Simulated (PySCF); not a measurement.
Homolysis of single bonds, series silaethenyl-X. All species are isolated molecules in the gas phase. One relaxed conformer stands for each flexible species; it need not be the lowest. Strings in code marks are SMILES.

Calculation: PySCF 2.14.0 with ωB97X-D3(BJ)/def2-TZVP // PBE0-D3(BJ)/def2-TZVP. 

```csv
species,dipole moment (D)
radical fragment (`[CH3]`),0.00
radical fragment (`C[CH2]`),0.31
radical fragment (`C=[SiH][CH]C` (C–Si–C–C torsion 0°)),–
whole molecule (`[SiH](=C)Cl`),___
radical fragment (`[OH]`),1.77
radical fragment (`[O]C`),___
radical fragment (`[C]#N`),1.51
whole molecule (`C=[SiH]C=O` (C–Si–C–O torsion 0°)),–
radical fragment (`C=[SiH][C]=O` (C–Si–C–O torsion 104°)),–
radical fragment (`[SiH3]`),0.02
whole molecule (`C=[SiH]S` (C–Si–S–H torsion 0°)),–
radical fragment (`[C]#C`),0.80
```

Fill in the missing entries.


- whole molecule (`[SiH](=C)Cl`), dipole moment (D): 0.95
- radical fragment (`[O]C`), dipole moment (D): 2.04
